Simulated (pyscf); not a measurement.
Concerted two-bond exchange: F–CH₂–F + F–C•(F)–F -> HF + F–CH•–C(F)(F)–F

Gas phase, doublet surface, charge 0. Bonds broken: F1–C2, C2–H5. Bonds formed: F1–H5, C2–C7. Optimised with ωB97X-D3(BJ)/def2-SVP in PySCF.

Transition state (Å):

```xyz
9

F     -0.7251     0.8152    -1.8477
C     -0.3998     0.5472    -0.2164
F      0.3119     1.6506     0.0534
H     -1.4938     0.6286    -0.1000
H      0.1654    -0.3228    -0.5921
F     -1.0348    -1.3278     1.3449
C     -0.3443    -0.2027     1.4096
F      0.9099    -0.4520     1.7287
F     -0.8880     0.6204     2.2832
```

One imaginary mode, 1131i cm⁻¹; descent along it reached the two sides named.

```json
[
 {"bond": "F1–C2", "change": "breaks", "reactant side (Å)": "1.349", "saddle": "1.685", "product side": "3.0"},
 {"bond": "C2–H5", "change": "breaks", "reactant side (Å)": "1.104", "saddle": "1.103", "product side": "2.170"},
 {"bond": "F1–H5", "change": "forms", "reactant side (Å)": "2.004", "saddle": "1.914", "product side": "0.927"},
 {"bond": "C2–C7", "change": "forms", "reactant side (Å)": "3.5", "saddle": "1.791", "product side": "1.502"}
]
```

Electronic energies relative to the separated reactants (kcal/mol):

```
level                   barrier  reaction energy  reverse barrier
----------------------  -------  ---------------  ---------------
ωB97X-D3(BJ)/def2-TZVP     47.8             -7.0             54.8
PBE/def2-TZVP              37.4             -5.7             43.1
r²SCAN/def2-TZVP           40.2             -7.1             47.3
B3LYP-D3(BJ)/def2-TZVP     44.8             -6.3             51.0
PBE0-D3(BJ)/def2-TZVP      44.5             -7.4             51.8
M06-2X/def2-TZVP           49.1             -7.2             56.4
ωB97M-D3(BJ)/def2-TZVP     46.6             -8.4             55.0
HF/def2-TZVP               74.7             -3.9             78.6
```

With ωB97M-D3(BJ)/def2-TZVP energies and thermal terms (ideal gas, 1 atm, RRHO with modes under 100 cm⁻¹ raised to 100, one conformer, R ln 2 for chiral ones without a mode under 150 cm⁻¹), in kcal/mol:

| T (K) | ΔH‡ | ΔG‡ | ΔH | ΔG |
|---|---|---|---|---|
| 298 | 45.5 | 56.5 | -10.2 | -9.3 |
| 600 | 46.5 | 67.2 | -8.8 | -9.0 |
| 900 | 47.4 | 77.4 | -7.8 | -9.3 |
| 1200 | 48.2 | 87.2 | -7.2 | -9.9 |

This saddle turned up in a search for another step; its sides and bond changes are read from the two ends of the descent. One saddle was located; it need not be the lowest between these sides.
